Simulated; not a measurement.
Job for the program: R-CCSD(T)/aug-cc-pVDZ on NH3 (SMILES N) with ghost functions, monomers drawn apart or pushed together.

Input:
```yaml
crystal:
  periodic: [false, false, false]
  atoms:
    - {symbol: N, position_ang: [0.09794685, -0.00828720, 4.13680177]}
    - {symbol: H, position_ang: [0.94198510, 0.27399944, 4.62205612]}
    - {symbol: H, position_ang: [-0.69312780, 0.28944782, 4.69639342]}
    - {symbol: H, position_ang: [0.08668171, -1.02140199, 4.10136246]}
basis:
  gaussian:
    orbitals: aug-cc-pVDZ
    ghost_atoms:
      - {symbol: O, position_ang: [-0.02702293, 1.19407047, 1.18962619]}
      - {symbol: Ga, position_ang: [-0.08437439, -0.03814934, -0.09935988]}
      - {symbol: H, position_ang: [0.01076232, 0.80999475, 2.08896919]}
      - {symbol: H, position_ang: [-0.14647985, 0.52257131, -1.55496223]}
      - {symbol: H, position_ang: [-0.06849732, -1.55463567, 0.31431137]}
magnetization: {spin_polarized: false}
correlation: {method: ccsd_t, electrons: outside_noble_gas}
scf: {lower_state_search: off}
```

The head of its log:

```
WARN dft: RAYON_NUM_THREADS=1 ignored (pool sized by the plan → 1); use --threads N
Functional definition: HF
these checks for a lower state are left out or cut short: stability, starts, cluster_reference, orbital_swaps, neighbouring_geometries, increment
integrals: 0.26 GiB planned
1052 factors; integrals over basis functions are off by at most 1.2e-3 eV
mean field: 0.22 GiB planned
mean field evaluation 1: about -1527.4477 eV, gradient 3.1e1 eV
mean field evaluation 2: about -1527.4475 eV, gradient 3.1e1 eV
mean field evaluation 4: about -1529.4252 eV, gradient 1.6e0 eV
mean field evaluation 8: about -1529.4370 eV, gradient 6.5e-4 eV
mean field -1529.43695217 eV, -56.2057713028 hartree, gradient 2.8e-6 eV, S^2 0.000000; 0 other end points of the search recorded, 0 dependent functions left out
1 core orbitals not correlated
reference -1529.43695217 eV, -56.2057713028 hartree; 4, 4 occupied and 131, 131 virtual orbitals, 1052 factors
```

Question: Predict the final total energy.

Answer: -56.4263 hartree (reference determinant -56.2058, T1 diagnostic 0.010).
